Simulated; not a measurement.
Input for the program: R-CCSD(T)/aug-cc-pVDZ on CH5N (SMILES CN) with ghost functions, monomers drawn apart or pushed together.

Input:
```yaml
crystal:
  periodic: [false, false, false]
  atoms:
    - {symbol: C, position_ang: [0.40200998, -0.88856802, 4.02510768]}
    - {symbol: N, position_ang: [-0.29624756, 0.16944506, 3.25624912]}
    - {symbol: H, position_ang: [1.46737656, -0.80401056, 3.82893910]}
    - {symbol: H, position_ang: [0.05296904, -1.85390692, 3.66879642]}
    - {symbol: H, position_ang: [0.20829292, -0.79043049, 5.09220217]}
    - {symbol: H, position_ang: [0.00494536, 1.09233589, 3.56069619]}
    - {symbol: H, position_ang: [-1.30058752, 0.12251911, 3.41193016]}
basis:
  gaussian:
    orbitals: aug-cc-pVDZ
    ghost_atoms:
      - {symbol: F, position_ang: [-0.55505574, -1.01569417, 0.57119223]}
      - {symbol: B, position_ang: [-0.06718219, 0.21498355, 0.94590464]}
      - {symbol: F, position_ang: [-0.79610066, 1.27626708, 0.45882683]}
      - {symbol: F, position_ang: [1.29214650, 0.34956323, 0.78141550]}
magnetization: {spin_polarized: false}
correlation: {method: ccsd_t, electrons: outside_noble_gas}
scf: {lower_state_search: off}
```

Output:

```
WARN dft: RAYON_NUM_THREADS=4 ignored (pool sized by the plan → 4); use --threads N
Functional definition: HF
these checks for a lower state are left out or cut short: stability, starts, cluster_reference, orbital_swaps, neighbouring_geometries, increment
integrals: 0.63 GiB planned
1381 factors; integrals over basis functions are off by at most 9.1e-4 eV
mean field: 0.47 GiB planned
mean field evaluation 1: about -2588.9421 eV, gradient 3.2e1 eV
mean field evaluation 2: about -2588.9423 eV, gradient 3.2e1 eV
mean field evaluation 4: about -2591.3233 eV, gradient 2.6e0 eV
mean field evaluation 8: about -2591.3480 eV, gradient 2.0e-4 eV
mean field -2591.34802290 eV, -95.2302833626 hartree, gradient 2.4e-6 eV, S^2 0.000000; 0 other end points of the search recorded, 0 dependent functions left out
2 core orbitals not correlated
reference -2591.34802290 eV, -95.2302833626 hartree; 7, 7 occupied and 174, 174 virtual orbitals, 1381 factors
second order -9.35870384 eV of doubles, -0.00000000 eV of singles
coupled cluster: 1.99 GiB planned
cycle   1  -9.86760092 eV  change   -5.1e-1 eV  update   6.1e-2
cycle   2  -10.11402042 eV  change   -2.5e-1 eV  update   1.8e-2
cycle   3  -10.15636498 eV  change   -4.2e-2 eV  update   7.2e-3
cycle   4  -10.15583778 eV  change    5.3e-4 eV  update   1.8e-3
cycle   5  -10.15596929 eV  change   -1.3e-4 eV  update   7.3e-4
cycle   6  -10.15605900 eV  change   -9.0e-5 eV  update   2.5e-4
cycle   7  -10.15597665 eV  change    8.2e-5 eV  update   1.0e-4
cycle   8  -10.15595837 eV  change    1.8e-5 eV  update   4.1e-5
cycle   9  -10.15595842 eV  change   -4.8e-8 eV  update   1.6e-5
perturbative correction -0.29515246 eV, -0.0108466529 hartree
Total energy: -2601.79913378 eV, -95.6143546036 hartree
Checks for a lower state left out: stability, starts, cluster_reference, orbital_swaps, neighbouring_geometries, increment
```

The run converged.

Cost: very roughly 60 core-seconds.
